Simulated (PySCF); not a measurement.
Several molecules and their computed UV-vis stick spectra, shuffled. The calculation used TDDFT CAM-B3LYP/def2-SVPD, vertical, gas phase, core orbitals frozen in the response (PySCF 2.14.0, density-fitted response routines). Geometries: PBE0-D3(BJ)/def2-SVP; one conformer of each isolated species. Triplets are in the Tamm–Dancoff approximation. Relativistic effects are left out although some hold elements past zinc.

A. `[BH2][GeH2][C]#C`
B. `COP(=O)(OC)OC`
C. `CN1CC1(C)C`
D. `F[SiH]` [singlet]
E. `CCN=C(C)C`

Lowest singlet levels (six at most, fewer where fewer were computed) with oscillator strengths:

1. 6.42 eV (f 0.008); 7.16 eV (f 0.003); 7.32 eV (f 0.007); 7.45 eV (f 0.054); 7.86 eV (f 0.009); 8.10 eV (f 0.012)
2. 8.10 eV (f 0.041); 8.13 eV (f 0.043); 8.61 eV (f 0.001); 8.86 eV (f 0.012 summed over 2 states); 9.12 eV (f 0.037 summed over 2 states); 9.14 eV (f 0.022); T1 7.79 eV
3. 5.14 eV (f 0.001); 6.78 eV (f 0.028); 7.46 eV (f 0.317); 7.49 eV (f 0.014); 7.64 eV (f 0.063); 7.96 eV (f 0.031)
4. 4.07 eV (f 0.007); 5.18 eV (f 0.003); 5.50 eV (f 0.001); 5.80 eV (f 0.009); 6.16 eV (f 0.002); 6.50 eV (f 0.001); T1 3.35 eV
5. 2.92 eV (f 0.020); 5.74 eV (f 0.071); 6.87 eV (f 0.182); 7.56 eV (f 0.051); 8.20 eV (f 0.309); 8.49 eV (f 0.004); T1 1.61 eV

Problem. Which spectrum belongs to which structure?

Solution. 1 = C, 2 = B, 3 = E, 4 = A, 5 = D.
- A: S1 at 4.07 eV, HOMO→LUMO (72%), HOMO-2→LUMO (25%); Löwdin shares by element: HOMO carbon 60%, boron 14%, germanium 13%; LUMO boron 56%, hydrogen 19% or more, germanium 17%; HOMO -9.13 and LUMO -1.44 eV.
- B: S1 at 8.10 eV, HOMO→LUMO (78%); Löwdin shares by element: HOMO (one of a set within 0.03 eV) oxygen 83% or more, phosphorus 5%; LUMO carbon 38%, phosphorus 10% (atoms not listed hold the other 52%); HOMO -9.98 and LUMO 1.11 eV.
- C: S1 at 6.42 eV, HOMO→LUMO (91%); Löwdin shares by element: HOMO nitrogen 51%, carbon 30% or more (atoms not listed hold the other 19%); LUMO carbon 46% or more (atoms not listed hold the other 54%); HOMO -7.82 and LUMO 1.33 eV.
- D: S1 at 2.92 eV, HOMO→LUMO (98%); Löwdin shares by element: HOMO silicon 66%, hydrogen 21%, fluorine 13%; LUMO silicon 75%, fluorine 15%, hydrogen 10%; HOMO -8.37 and LUMO -1.60 eV; point group Cs.
- E: S1 at 5.14 eV, HOMO→LUMO+1 (98%); Löwdin shares by element: HOMO nitrogen 58%, carbon 27% or more; LUMO carbon 41% or more, hydrogen 8% or more (atoms not listed hold the other 50%); HOMO -8.30 and LUMO 1.25 eV; point group Cs.

Cost: 5 timed runs behind this (TDDFT CAM-B3LYP/def2-SVPD; inputs of 3 to 17 atoms) needed 3.7 s to 5.9 min of wall time each (median 89 s), on one thread of Arm Neoverse N1 or Arm Neoverse V1 (where recorded). Some hosts were shared with other jobs.
